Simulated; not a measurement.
in.yaml

```yaml
crystal:
  periodic: [false, false, false]
  atoms:
    - {symbol: W, position_ang: [0.000000, 0.000000, 0.000000]}
    - {symbol: C, position_ang: [0.000000, 0.000000, 1.837600]}
basis:
  gaussian: {orbitals: def2-SVP}
total_charge: 1
magnetization: {spin_polarized: true, initial_magnetization: 5}
hamiltonian: {xc: {name: PBE}}
output: {orbitals: {seedname: orbitals}}
```

```sh
$ dft run in.yaml --threads 1 --pin off --events-out ev --progress --plain --max-ram 2393MiB
```

The program prints:

```
465 factors; their error is unknown
mean field evaluation 1: about -2838.1713 eV, gradient 3.7e1 eV
mean field evaluation 2: about -2786.9054 eV, gradient 9.0e1 eV
mean field evaluation 4: about -2844.5185 eV, gradient 1.5e1 eV
mean field evaluation 8: about -2845.7391 eV, gradient 2.5e-2 eV
mean field evaluation 16: about -2845.7097 eV, gradient 1.1e-5 eV
mean field evaluation 32: about -2843.5776 eV, gradient 4.3e-2 eV
mean field evaluation 64: about -2845.7089 eV, gradient 1.2e-1 eV
mean field evaluation 96: about -2843.4984 eV, gradient 6.3e-1 eV
mean field -2845.70969091 eV, -104.5779022495 hartree, gradient 1.2e-5 eV, S^2 8.766844; 10 other end points of the search recorded, 0 dependent functions left out
reference -2845.70973007 eV, -104.5779036889 hartree; 12, 7 occupied and 34, 39 virtual orbitals, 465 factors
Total energy: -2845.70973007 eV, -104.5779036889 hartree
```

Ran on 1 thread of Arm Neoverse V1, shared host: 10 s wall, 0.11 GiB peak host memory.
